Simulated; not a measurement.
**HgS (P3₂21, No. 154)**

Calculation: r²SCAN+rVV10 (PAW).

Run with plane-wave cutoff 560 eV, 12×12×4 k mesh (along the axes of the cell as run), Fermi–Dirac smearing 0.01 eV, scalar-relativistic PAW data made under PBE.

Cell (relaxed at this level):

```
CELL_PARAMETERS angstrom
      2.08139    -3.60508     0.00000
      2.08139     3.60508     0.00000
      0.00000     0.00000     9.53462
ATOMIC_POSITIONS crystal
  Hg 0.72377 0.00000 0.66667
  Hg 0.00000 0.72377 0.33333
  Hg 0.27623 0.27623 0.00000
  S  0.49194 0.00000 0.16667
  S  0.00000 0.49194 0.83333
  S  0.50806 0.50806 0.50000
```

| Property | Result |
|---|---|
| bulk modulus B0 | 24.6 GPa |
| band gap | 1.66 eV |
| smallest direct gap on the k points sampled | 1.69 eV |

Note: the bulk modulus comes from volumes at which shape and atoms were relaxed.

Spin–orbit coupling is not included.

Computed values are for the static lattice.

It cost very roughly 28 core-minutes of CPU time.

The program is a quantum-chemistry and plane-wave code.
